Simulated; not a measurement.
Reaction: PH3 (phosphane, SMILES P) → PH2 (SMILES [PH2], doublet) + H (doublet) (the H-P bond breaks)
Each species at its own B3LYP-D3(BJ)/def2-TZVP minimum.

Total energies in hartree. Radicals and triplets start from unrestricted determinants; spin-orbit coupling is neglected. Cores are frozen in correlated methods. No relativity. Where a partner has so few electrons that a lower coupled-cluster level is exact, that level stands in.

```tsv
species	HF/cc-pV(T+d)Z	CCSD(T)/cc-pV(T+d)Z	HF/cc-pV(Q+d)Z	CCSD(T)/cc-pV(Q+d)Z	CCSDT(Q)/cc-pV(Q+d)Z
1: PH3 (SMILES P)	-342.48995	-342.69519	-342.49365	-342.70959	-342.71074
2: PH2 (SMILES [PH2], doublet)	-341.88871	-342.05854	-341.89218	-342.07094	-342.07210
3: H (doublet)	-0.49981	-0.49981	-0.49995	-0.49995	-0.49995
```

Task: Work out the bond dissociation energy (enthalpy at 298 K, B3LYP-D3(BJ) rigid-rotor harmonic-oscillator terms) in kcal/mol: take Hartree-Fock from cc-pV(Q+d)Z, extrapolate the CCSD(T) correlation energy as X^-3 (X = 3, 4), and add CCSDT(Q) - CCSD(T) in cc-pV(Q+d)Z. The further terms named in the bracket sum to -0.00822 hartree. 1 hartree = 627.51 kcal/mol.

Result: 
Species 1: correlation (64·(-0.21594) - 27·(-0.20524))/37 = -0.22375; step -0.00115; E1 = -342.49365 + (-0.22375) + (-0.00115) = -342.71855
Species 2: correlation (64·(-0.17876) - 27·(-0.16983))/37 = -0.18528; step -0.00116; E2 = -341.89218 + (-0.18528) + (-0.00116) = -342.07862
Species 3: correlation (64·(0.00000) - 27·(0.00000))/37 = 0.00000; step +0.00000; E3 = -0.49995 + (0.00000) + (+0.00000) = -0.49995
-1·E1 +1·E2 +1·E3 -0.00822 = 0.13176 hartree = 82.7 kcal/mol.
